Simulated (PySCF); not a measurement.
C3H3F3.
Atom-mapped SMILES: `[F:1]/[CH:2]=[CH:3]/[CH:4]([F:5])[F:6]` (hydrogens: H7 on C2; H8 on C3; H9 on C4)

Method: PySCF, PBE0-D3(BJ)/def2-SVP geometry optimisation, gas phase; density fitting, grid level 1; the optimiser is geomeTRIC in internal coordinates, started from a GFN2-xTB structure with every atom displaced at random (about 0.01 Å).

Geometry at step 2:
```
atom  x, y, z in Å
F1      2.5061   -0.1914   -0.5664
C2      1.3004    0.2906   -0.3136
C3      0.2971   -0.4799    0.0929
C4     -1.1237   -0.0083    0.1865
F5     -1.6184   -0.1867    1.4284
F6     -1.2194    1.3062   -0.1157
H7      1.2026    1.3529   -0.5558
H8      0.4783   -1.5321    0.3252
H9     -1.7683   -0.5657   -0.5173
```

Q: What forces act on the atoms?

A: 
| atom | Fx (eV/Å) | Fy (eV/Å) | Fz (eV/Å) |
| --- | --- | --- | --- |
| F1 | 0.095 | 0.035 | 0.294 |
| C2 | -0.236 | 0.017 | -0.428 |
| C3 | -0.206 | -0.054 | 0.133 |
| C4 | 0.427 | 0.043 | -0.075 |
| F5 | -0.018 | -0.036 | 0.120 |
| F6 | 0.001 | 0.054 | 0.016 |
| H7 | -0.005 | 0.001 | 0.013 |
| H8 | -0.006 | -0.053 | -0.089 |
| H9 | -0.051 | -0.007 | 0.016 |

The largest, 0.49 eV/Å, acts on C2; the rms over all components is 0.152 eV/Å. The forces sum to zero within rounding, as they must for an isolated molecule in no field.

Q: Give the force on C2 in Eh/bohr and in nN.

A: 0.489 eV/Å ÷ 51.422 = 0.00950 Eh/bohr, and 0.489 eV/Å × 1.602 = 0.78 nN.

Q: How far is this geometry from the end of the optimisation?

A: 0.033 eV above it, and 0.060 Å rms away after alignment. The bonds farthest from their final lengths, with half the difference of the two atoms' forces along the bond (positive lengthens):

| bond | now (Å) | final (Å) | force along bond (eV/Å) |
| --- | --- | --- | --- |
| C3–C4 | 1.500 | 1.490 | -0.29 |
| C4–F5 | 1.349 | 1.354 | +0.18 |

The angle farthest from its final value is C3–C4–H9, 110.7° against 112.5°.

What follows is the cost of the whole optimisation. Time: 37 s; peak memory 0.40 GiB. Hardware: an Intel Xeon Platinum 8259CL at 2.50 GHz with one thread, shared host.
